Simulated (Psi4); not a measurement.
**[C3H3]− (SMILES [C-]#CC) at CCSD(T)/def2-SVP (sweep point 3)**

Aim: the vertical singlet–triplet gap of [C3H3]− at CCSD(T)/def2-SVP (sweep point 3), from 2 runs. 

Program for the calculation: Psi4 1.11.

4 further runs of the same task are left out: 4 set aside as unsound or not needed.

## (1) The molecule

The species is [C3H3]− (6 atoms), meant as a singlet with charge -1. As SMILES, `[C-]#CC`. The coordinates come from a GFN2-xTB relaxation.

Bond lengths: C1–C2 1.228 Å, C2–C3 1.492 Å, C3–H4 1.108 Å, C3–H5 1.108 Å, C3–H6 1.108 Å. Angles: C1–C2–C3 179.7°, C2–C3–H4 112.2°, C2–C3–H5 112.2°, C2–C3–H6 112.2°, H4–C3–H5 106.6°, H4–C3–H6 106.6°, H5–C3–H6 106.6°.

## (2) A single-point energy at CCSD(T)/def2-SVP (sweep point 3)

c3h3.in

```
memory 1600 MB

molecule {
  -1 1
  C      0.201240    -1.998200     0.964310
  C      0.087170    -0.896470     0.432920
  C     -0.044280     0.441560    -0.213210
  H     -0.895410     0.483420    -0.921810
  H      0.860510     0.720060    -0.789080
  H     -0.209240     1.249630     0.526870
  symmetry c1
}

set puream true
set scf_type pk
set num_frozen_docc 3
set d_convergence 0.0001
set e_convergence 0.0001

energy("ccsd(t)/def2-SVP")
print_variables()
```

The run is started by

```bash
$ psi4 c3h3.in c3h3.out -n 1
```

c3h3.out:

```text
[...]
  Running in c1 symmetry.
[...]
  Nuclear repulsion =   52.046540733745957
[...]
  Multiplicity = 1
[...]
  Nalpha       = 11
  Nbeta        = 11
[...]
    Number of basis functions: 57
[...]
   @RHF iter   1:  -114.99875686322353   -9.01374e-01   7.70158e-03 ADIIS/DIIS
[...]
   @RHF iter   6:  -115.14248706340844   -5.92188e-06   1.39570e-05 DIIS
[...]
    Orbital Energies [Eh]
    ---------------------
    Doubly Occupied:
       1A    -11.070969     2A    -10.932286     3A    -10.923357
       4A     -0.798342     5A     -0.670795     6A     -0.408988
       7A     -0.386842     8A     -0.386780     9A     -0.134781
      10A     -0.098278    11A     -0.098273
[...]
  @RHF Final Energy:  -115.14248706340844
   => Energetics <=
    Nuclear Repulsion Energy =             52.0465407337459567
    One-Electron Energy =                -262.5586957653187028
    Two-Electron Energy =                  95.3696679681643076
    Total Energy =                       -115.1424870634084385
[...]
 Multipole Moments:
 ------------------------------------------------------------------------------------
     Multipole            Electronic (a.u.)      Nuclear  (a.u.)        Total (a.u.)
 ------------------------------------------------------------------------------------
 L = 1.  Multiply by 2.5417464519 to convert [e a0] to [Debye]
 Dipole X            :          0.2025135           -0.4222734           -0.2197599
 Dipole Y            :         -2.0445704            4.2430751            2.1985047
 Dipole Z            :          0.9868307           -2.0479659           -1.0611352
 Magnitude           :                                                    2.4510662
[...]
      * MP2 total energy                      = -115.534565284282493
[...]
      * CCSD total energy                     = -115.561498374214608
[...]
      * CCSD(T) total energy                  = -115.578178698756616
[...]
```

Wall time 7.8 s (1 thread of Intel Xeon 6975P-C (Granite Rapids), shared host); peak memory 0.26 GiB.

## (3) The triplet at the same level

job.in

```
memory 1.6 GB

molecule m {
  -1 3
  C      0.201240    -1.998200     0.964310
  C      0.087170    -0.896470     0.432920
  C     -0.044280     0.441560    -0.213210
  H     -0.895410     0.483420    -0.921810
  H      0.860510     0.720060    -0.789080
  H     -0.209240     1.249630     0.526870
  symmetry c1
}

set basis def2-SVP
set reference uhf
set puream true
set scf_type pk
set num_frozen_docc 3
set d_convergence 0.0001
set e_convergence 0.0001
set maxiter 100

e, wfn = energy("ccsd(t)", return_wfn=True)
print_variables()
```

The run is started by

```bash
$ psi4 job.in job.out -n 1
```

job.out:

```text
[...]
  Running in c1 symmetry.
[...]
  Nuclear repulsion =   52.046540733745957
[...]
  Multiplicity = 3
[...]
  Nalpha       = 12
  Nbeta        = 10
[...]
    Number of basis functions: 57
[...]
   @UHF iter   1:  -114.80573059758868   -7.08348e-01   7.97131e-03 ADIIS/DIIS
[...]
   @UHF iter   9:  -114.95131139393187   -6.16428e-05   2.43461e-05 DIIS
[...]
   @S^2 Observed:                2.135736586E+00
[...]
    Orbital Energies [Eh]
    ---------------------
    Alpha Occupied:
       1A    -11.046353     2A    -10.977932     3A    -10.929094
       4A     -0.779034     5A     -0.695246     6A     -0.413571
       7A     -0.364198     8A     -0.356336     9A     -0.300843
      10A     -0.191601    11A     -0.137741    12A      0.120185
    Alpha Virtual:
      13A      0.356898    14A      0.414603    15A      0.449329
      16A      0.491585    17A      0.585369    18A      0.704345
      19A      0.755122    20A      0.804713    21A      0.860401
      22A      0.869419    23A      0.957242    24A      0.965564
      25A      1.054535    26A      1.092393    27A      1.099394
[...]
  @UHF Final Energy:  -114.95131139393187
   => Energetics <=
    Nuclear Repulsion Energy =             52.0465407337459567
    One-Electron Energy =                -262.3944675502979180
    Two-Electron Energy =                  95.3966154226200871
    Total Energy =                       -114.9513113939318742
  UHF NO Occupations:
  HONO-2 :   10  A 1.9393944
  HONO-1 :   11  A 1.0000000
[...]
 Multipole Moments:
 ------------------------------------------------------------------------------------
     Multipole            Electronic (a.u.)      Nuclear  (a.u.)        Total (a.u.)
 ------------------------------------------------------------------------------------
 L = 1.  Multiply by 2.5417464519 to convert [e a0] to [Debye]
 Dipole X            :          0.2367313           -0.4222734           -0.1855421
 Dipole Y            :         -3.3557505            4.2430751            0.8873246
 Dipole Z            :          1.6892984           -2.0479659           -0.3586675
 Magnitude           :                                                    0.9748913
[...]
      * MP2 total energy                      = -115.306324435092506
[...]
      * CCSD total energy                     = -115.345094361256912
[...]
      * CCSD(T) total energy                     = -115.359676380996177
[...]
```

Run time: 44 s. Hardware: 1 thread of Intel Xeon 6975P-C (Granite Rapids), shared host; peak memory 0.28 GiB.

## (4) Outcome

Level: CCSD(T)/def2-SVP (sweep point 3), 3 core orbitals frozen.

```
                                                           quantity          value
                                              singlet: total energy  -115.57818 Eh
                       singlet: HOMO energy (Hartree–Fock orbitals)       -2.67 eV
                       singlet: LUMO energy (Hartree–Fock orbitals)        9.20 eV
     singlet: HOMO–LUMO gap (to an unbound level, set by the basis)       11.87 eV
               singlet: correlation energy (3 core orbitals frozen)     -435.7 mEh
                                            singlet: (T) correction     -16.68 mEh
                                             singlet: T1 diagnostic          0.013
                                              triplet: total energy  -115.35968 Eh
triplet: HOMO energy (Hartree–Fock orbitals) (highest over α and β)        3.27 eV
 triplet: LUMO energy (Hartree–Fock orbitals) (lowest over α and β)        8.74 eV
               triplet: correlation energy (3 core orbitals frozen)     -408.4 mEh
                                            triplet: (T) correction     -14.58 mEh
                         triplet: ⟨S²⟩ of the reference determinant          2.136
                                             triplet: T1 diagnostic          0.062
                   vertical energy of the triplet above the singlet       5.946 eV
```

At this shape the triplet lies 5.95 eV (574 kJ/mol) above the singlet. For an anion a state so high probably lies above electron detachment. The triples (singlet) make up 3.8 % of the correlation energy. ⟨S²⟩ (triplet) is 2.14 where a pure triplet has 2.00: the reference is spin-contaminated. The T1 diagnostic (triplet) of 0.062 is above the customary mark for such species, so a single reference may not serve. The triples (triplet) make up 3.6 % of the correlation energy. The HOMO (triplet) lies at positive energy, 3.27 eV: the electron is unbound at this level or held by a compact basis; values depend on the basis.
